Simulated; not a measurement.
Input:

Input:
```yaml
crystal:
  periodic: [false, false, false]
  atoms:
    - {symbol: S, position_ang: [-1.55175709, 0.11465571, 0.05605209]}
    - {symbol: C, position_ang: [-0.00600553, -0.19561927, -0.38176004]}
    - {symbol: S, position_ang: [1.55400916, -0.04129848, 0.08710793]}
basis:
  gaussian:
    orbitals: def2-TZVPD
hamiltonian:
  xc: {name: PBE0}
total_charge: -1
magnetization: {spin_polarized: true, initial_magnetization: 1}
output: {forces: true}
```

Task: What final total energy does it print?

Result: -834.22310 Eh (PBE0/def2-TZVPD). The basis has 129 functions.
